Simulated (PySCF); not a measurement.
Someone meant to run HF/STO-3G run with PySCF on CHF₃, triplet, at the geometry of the source list (a higher spin typed on purpose: for a closed-shell molecule this is an excited state) (in this run its highest filled SCF level lies above zero, so its values depend strongly on the basis, on diffuse functions most of all).

Here is a job for PySCF.
```python
from pyscf import gto, scf

mol = gto.Mole()
mol.atom = '''
F 
C  1 1.328080
F  2 1.328033 1 108.402056
F  2 1.328141 2 108.405469 1 117.472967
H  2 1.103713 3 110.525529 1 -121.265141
'''
mol.basis = 'sto-3g'
mol.charge = 0
mol.spin = 2
mol.verbose = 4
mol.build()

mf = scf.UHF(mol)
mf.kernel()
mf.analyze()
```

What the program printed (banner, timings and long lists left out):

```
number of NR cGTOs = 21
basis = sto-3g
ecp = {}

******** <class 'pyscf.scf.uhf.UHF'> ********
method = UHF
initial guess = minao
damping factor = 0
level_shift factor = 0
DIIS = <class 'pyscf.scf.diis.CDIIS'>
diis_start_cycle = 1
diis_space = 8
diis_damp = 0
SCF conv_tol = 1e-09
SCF conv_tol_grad = None
SCF max_cycles = 50
direct_scf = True
direct_scf_tol = 1e-13
number electrons alpha = 18  beta = 16
Set gradient conv threshold to 3.16228e-05
site-packages/pyscf/lib/linalg_helper.py:1407: UserWarning: site-packages/pyscf/scf/addons.py:379: matrix a is not strictly positive definite
  warnings.warn('%s:%s: matrix a is not strictly positive definite' %
Traceback (most recent call last):
  File "site-packages/pyscf/lib/linalg_helper.py", line 1401, in cho_solve
  File "site-packages/scipy/linalg/_basic.py", line 300, in solve
  File "site-packages/scipy/linalg/_basic.py", line 84, in _format_emit_errors_warnings
numpy.linalg.LinAlgError: A singular matrix detected: slice(s) [0] are singular.

During handling of the above exception, another exception occurred:

Traceback (most recent call last):
  File "input.py", line 18, in <module>
  File "<string>", line 2, in kernel
  File "site-packages/pyscf/scf/hf.py", line 2099, in scf
  File "site-packages/pyscf/scf/hf.py", line 127, in kernel
  File "site-packages/pyscf/scf/uhf.py", line 931, in get_init_guess
  File "site-packages/pyscf/scf/hf.py", line 2047, in get_init_guess
  File "site-packages/pyscf/scf/uhf.py", line 944, in init_guess_by_minao
  File "site-packages/pyscf/scf/hf.py", line 483, in init_guess_by_minao
  File "site-packages/pyscf/scf/addons.py", line 379, in project_mo_nr2nr
  File "site-packages/pyscf/lib/linalg_helper.py", line 1409, in cho_solve
  File "site-packages/scipy/linalg/_basic.py", line 300, in solve
  File "site-packages/scipy/linalg/_basic.py", line 84, in _format_emit_errors_warnings
numpy.linalg.LinAlgError: A singular matrix detected: slice(s) [0] are singular.
```

Q: What went wrong, and how is it mended?

A: Row 4 names one atom for both the bond and the angle. The program stops before any SCF cycle: `numpy.linalg.LinAlgError: A singular matrix detected: slice(s) [0] are singular.`. Mend: name two different atoms.
```diff
 F  2 1.328033 1 108.402056
-F  2 1.328141 2 108.405469 1 117.472967
+F  2 1.328141 3 108.405469 1 117.472967
 H  2 1.103713 3 110.525529 1 -121.265141
```
The mended run converges to -331.44054 Eh.
